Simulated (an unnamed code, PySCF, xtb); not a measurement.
Dimer: CH4 (SMILES C) (first 5 atoms) with C2H4 (SMILES C=C); geometry from B3LYP-D3(BJ)/def2-TZVP, rigid monomers moved along the line of their centres of mass till C1···H10 is 2.75 Å.
(charge 0, multiplicity 1):
```xyz
11

C     -0.0239     0.0088    -0.1042
H     -0.3670     1.0058    -0.3776
H      0.8961     0.0877     0.4735
H     -0.7879    -0.4864     0.4934
H      0.1627    -0.5701    -1.0077
C      0.2351    -0.6304     3.4191
C     -0.2018     0.6181     3.3487
H      0.4120    -1.1196     4.3693
H      0.4342    -1.2140     2.5286
H     -0.3779     1.1059     2.3980
H     -0.4009     1.2026     4.2388
```

Interaction energies are E(AB) − E(A) − E(B) at the monomers' geometry in the complex; basis-set methods are counterpoise corrected. Rows marked so take none.

Cores are frozen in the correlated methods. Rows in 6-31G*, STO-3G carry no dispersion term and start afresh at each structure (6-31G* with six Cartesian d functions).

The values were computed with the unnamed code; PySCF for 6-31G* rows, STO-3G rows, the dispersion terms; xtb for the GFN methods.

```json
[
 {"level": "GFN-FF", "interaction energy (kcal/mol)": "-0.22"},
 {"level": "HF/STO-3G (no counterpoise)", "interaction energy (kcal/mol)": "1.44"},
 {"level": "HF/aug-cc-pVDZ", "interaction energy (kcal/mol)": "1.66"},
 {"level": "HF/aug-cc-pVTZ", "interaction energy (kcal/mol)": "1.64"},
 {"level": "r2SCAN-D4/def2-TZVPPD", "interaction energy (kcal/mol)": "-0.52"},
 {"level": "B3LYP/6-31G*", "interaction energy (kcal/mol)": "1.08"},
 {"level": "M06-2X/6-31G* (no counterpoise)", "interaction energy (kcal/mol)": "___"},
 {"level": "CCSD/aug-cc-pVDZ", "interaction energy (kcal/mol)": "___"},
 {"level": "CCSD(T)/aug-cc-pVDZ", "interaction energy (kcal/mol)": "-0.23"}
]
```

**Question.** What belongs in the gaps?

**Answer.** 
- M06-2X/6-31G* (no counterpoise), interaction energy (kcal/mol): -1.11
- CCSD/aug-cc-pVDZ, interaction energy (kcal/mol): 0.02
